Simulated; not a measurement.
System: antifluorite Na₂Se. Method: G0W0@PBEsol+SOC (hard PAW, contour deformation, complete-basis limit, spin–orbit shift from PBEsol).

Numerical settings: largest k mesh 6×6×6 (not extrapolated in the mesh).

Cell (measured lattice):

Na2Se is modelled in the cubic space group Fm-3m (No. 225), the anti-fluorite structure, Pearson symbol cF12. Lattice parameters: a = 6.809 Å, b = 6.809 Å, c = 6.809 Å, α = 90.00°, β = 90.00°, γ = 90.00°. Na on 8c is coordinated by 4 Se at 2.948 Å (tetrahedral). Se on 4a sees 8 Na at 2.948 Å (cubic). (Neighbours: up to the widest gap in distance over summed covalent radii, below 1.35, at either atom; cation-cation and far metal-metal contacts left out.)
(The calculation used a cell of 3 atoms; values per cell refer to that cell.)

Question: What does this level give for the band gap?

Answer: 
- band gap = 3.49 eV

Note: spin–orbit coupling enters as the shift of the gap found with a semilocal functional; cell and atoms aren't relaxed at this level.

The computed numbers hold no vibrational or temperature effects.

It cost roughly 80 core-minutes of CPU time.
